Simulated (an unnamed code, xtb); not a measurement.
## Ranking isomers of C5H7F

5 gas-phase structures of C5H7F, from a drawn sample of its isomers (lower ones may exist). Each was relaxed with GFN2-xTB; where two conformers were screened, the lower at r2SCAN-D4/def2-SVP is listed:

A. `FC1CC=CC1`, a singlet
B. `C/C=C1\C[C@@H]1F`, a singlet
C. `C[C@@H]1C/C1=C/F`, a singlet
D. `C[C@@H]1C=C[C@H]1F`, a singlet
E. `FCC1=CCC1`, a singlet

Question: Estimate their order in r2SCAN-D4/def2-SVP energy at these geometries, lowest first.

Answer: Calculated order at r2SCAN-D4/def2-SVP: A (0.0), D (24.9), E (26.7), C (30.7), B (33.0) kcal/mol.

Energies above the lowest of each column, in kcal/mol; the last columns are at PBE0-D3(BJ)/def2-SVP geometries and were run for some of them only (a dash: not run or not comparable):

```csv
structure,GFN2-xTB,HF/STO-3G,r2SCAN-D4/def2-SVP,PBE0-D3(BJ)/def2-SVP,CCSD(T)/def2-SVP + ΔMP2/def2-TZVPP
A,0.0,0.0,0.0,0.0,0.0
D,24.2,30.8,24.9,24.5,25.1
E,23.4,33.1,26.7,26.1,27.5
C,28.7,46.1,30.7,–,–
B,29.7,49.1,33.0,–,–
```

Every level run on A puts it lowest or level with the lowest. Flexible structures stand in one conformer each, not always the lowest. Frequencies (GFN2-xTB) were run for A, D, E alone. ΔMP2 is the change of the MP2 energy from the smaller to the larger basis.

Over these structures GFN2-xTB departs from r2SCAN-D4/def2-SVP by 1.2 kcal/mol on average once a common shift is removed. The r2SCAN-D4/def2-SVP energy: about 1.8 s on a shared host (unnamed code, xtb 6.7.1).

Hardware for the timed runs behind this: 2 threads of Intel Xeon at 2.7 GHz. The machines were shared, and the unnamed code was a development build.
